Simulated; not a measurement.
`C/C=C\C=O` + H₂O → `O=C/C=C\O` + CH₄ at 500 K and 1 bar (formal hydrolysis of a C–C bond).

Calculated with an electronic-structure code (gas phase, PBE0-D4/def2-TZVP geometries, no zero-point term in ΔE). CBS: MP2 limit from def2 TZ/QZ plus the TZ coupled-cluster correction, frozen cores. This one scheme is used for every species. Double bonds are as drawn, so ΔE can hold a change between cis and trans. Each species was taken in one conformer, which may not be the lowest.

| species | CCSD(T)/CBS energy (Eh) | H − E (kJ/mol) | S (J/(mol·K)) |
| --- | --- | --- | --- |
| `C/C=C\C=O` | -230.95972 | 275.6 | 367.9 |
| H₂O | -76.37941 | 73.2 | 206.3 |
| `O=C/C=C\O` | -266.88308 | 210.8 | 335.2 |
| CH₄ | -40.46206 | 135.6 | 206.8 |

H − E and S are ideal-gas, rigid-rotor, harmonic terms from PBE0-D4/def2-TZVP, for one conformer and one mirror image of each species. 1 Eh = 2625.50 kJ/mol, R = 8.31446 J/(mol·K).

Task: By hand: ΔE, ΔH, ΔS and ΔG.

Result: ΔE = (-266.88308) + (-40.46206) − (-230.95972) − (-76.37941) = -0.00601 Eh = -15.8 kJ/mol. Δ(H − E) = 210.8 + 135.6 − 275.6 − 73.2 = -2.4, so ΔH = -18.2 kJ/mol. ΔS = 335.2 + 206.8 − 367.9 − 206.3 = -32.2 J/(mol·K). ΔG = -18.2 − 500 × (-32.2)/1000 = -2.1 kJ/mol.

Task: By hand: the equilibrium constant, and the temperature at which ΔG would vanish if ΔH and ΔS stayed fixed.

Result: log₁₀ K = −ΔG/(RT ln 10) = 0.2. ΔG = 0 at ΔH/ΔS = 565 K.

TΔS isn't small against ΔH here. The sign of ΔG lies within the doubt. A doubt of 5 kJ/mol in ΔE shifts log₁₀ K by 0.5 here. Other conformers and mirror images would add mixing entropy, several J/(mol·K) or more a flexible species. These are equilibria of isolated gas molecules and say nothing of rates. Largest T1 diagnostic: 0.018 (customary marks: 0.02 for closed shells, 0.045 for open ones).

Wall-clock times of runs on species here (3 to 11 atoms): PBE0-D4/def2-TZVP relaxation (4 runs), 0.8 to 21 s each; PBE0-D4/def2-TZVP vibrational analysis (4 runs), 0.8 s to 1.7 min each. They ran on 2 to 4 threads of Arm Neoverse V2 (where recorded). Some hosts were shared with other jobs. The program was a development build.
